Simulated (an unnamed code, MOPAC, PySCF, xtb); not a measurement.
Noncovalent pair: HCl (SMILES Cl) (first 2 atoms) with H2S (SMILES S); geometry from B3LYP-D3(BJ)/def2-TZVP, rigid monomers moved along the line of their centres of mass till H2···S3 is 2.15 Å.
(charge 0, multiplicity 1):
```json
[
 {"atom": "Cl", "x (Å)": "-0.2347", "y (Å)": "0.3158", "z (Å)": "-0.7019"},
 {"atom": "H", "x (Å)": "-0.5117", "y (Å)": "0.4862", "z (Å)": "0.5567"},
 {"atom": "S", "x (Å)": "-0.8626", "y (Å)": "0.5982", "z (Å)": "2.6739"},
 {"atom": "H", "x (Å)": "0.4314", "y (Å)": "0.3637", "z (Å)": "2.9482"},
 {"atom": "H", "x (Å)": "-1.1772", "y (Å)": "-0.7063", "z (Å)": "2.7370"}
]
```

Counterpoise-corrected where a basis set is named; no monomer relaxation. Rows marked so take none.

Correlated levels freeze the cores. Rows in 6-311+G**, 6-31G* carry no dispersion term and start afresh at each structure (6-31G* with six Cartesian d functions). MP2/6-31G* freezes PySCF's default core. The state that PM3 reach isn't checked.

Codes used: unnamed code (Gaussian basis) for Hartree–Fock, density functionals and correlated methods; MOPAC for PM3 (differences of heats of formation); PySCF for 6-311+G** rows, 6-31G* rows, the dispersion terms; xtb for the GFN methods. Values without a source in brackets are computed.

```csv
level,interaction energy (kJ/mol)
GFN-FF,-14.6
PM3,-20.5
GFN2-xTB,-12.5
B3LYP/6-311+G** (no counterpoise),-10.1
PBE0-D4/def2-TZVPPD,-16.8
M06-2X/6-31G* (no counterpoise),-12.4
MP2/6-31G* (no counterpoise),-5.5
CCSD/aug-cc-pV(T+d)Z,-5.0
CCSD(T)/aug-cc-pV(D+d)Z,…
```

### Question
What belongs in the gaps?

### Answer

- CCSD(T)/aug-cc-pV(D+d)Z, interaction energy (kJ/mol): -3.8

The unnamed code is an electronic-structure program.
